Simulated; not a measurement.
Input file for the program: R-B3LYP/def2-TZVPPD on CH3Cl (SMILES CCl) with ghost functions, monomers drawn apart or pushed together. Files ending in .json are basis or fitting sets from the Basis Set Exchange.

Input:
```yaml
crystal:
  periodic: [false, false, false]
  atoms:
    - {symbol: C, position_ang: [0.52946567, 0.40921123, 3.62460225]}
    - {symbol: Cl, position_ang: [-0.72990373, -0.85855041, 3.44083182]}
    - {symbol: H, position_ang: [0.09757061, 1.23816575, 4.17717270]}
    - {symbol: H, position_ang: [1.36485465, -0.01962071, 4.16982049]}
    - {symbol: H, position_ang: [0.83515164, 0.72336355, 2.63153136]}
basis:
  gaussian:
    orbitals: def2-TZVPPD.json
    ghost_atoms:
      - {symbol: C, position_ang: [0.54158541, -0.47513715, 0.21440206]}
      - {symbol: C, position_ang: [-0.39644416, 0.46075376, 0.22515610]}
      - {symbol: H, position_ang: [0.53829570, -1.28306080, 0.93615322]}
      - {symbol: H, position_ang: [1.34178418, -0.47278051, -0.51613677]}
      - {symbol: H, position_ang: [-0.40370765, 1.26947999, -0.49598543]}
      - {symbol: H, position_ang: [-1.19576630, 0.44792732, 0.95627562]}
hamiltonian:
  xc: {name: B3LYP}
scf: {lower_state_search: off}
```

Output:

```
WARN dft: RAYON_NUM_THREADS=1 ignored (pool sized by the plan → 1); use --threads N
Functional definition: B3LYP
these checks for a lower state are left out or cut short: stability, starts, cluster_reference, orbital_swaps, neighbouring_geometries, increment
integrals: 0.20 GiB planned
1205 factors; their error is unknown
mean field: 1.71 GiB planned
mean field evaluation 1: about -13606.3841 eV, gradient 4.0e1 eV
mean field evaluation 2: about -13603.8862 eV, gradient 4.9e1 eV
mean field evaluation 4: about -13610.0337 eV, gradient 1.3e0 eV
mean field evaluation 8: about -13610.0505 eV, gradient 4.0e-1 eV
mean field evaluation 16: about -13610.0506 eV, gradient 1.0e-6 eV
mean field -13610.05064924 eV, -500.1601361359 hartree, gradient 1.2e-6 eV, S^2 0.000000; 0 other end points of the search recorded, 0 dependent functions left out
reference -13610.05089317 eV, -500.1601451001 hartree; 13, 13 occupied and 268, 268 virtual orbitals, 1205 factors
Total energy: -13610.05089317 eV, -500.1601451001 hartree
Checks for a lower state left out: stability, starts, cluster_reference, orbital_swaps, neighbouring_geometries, increment
```

Self-consistency was reached.

Cost: roughly 6 core-seconds.
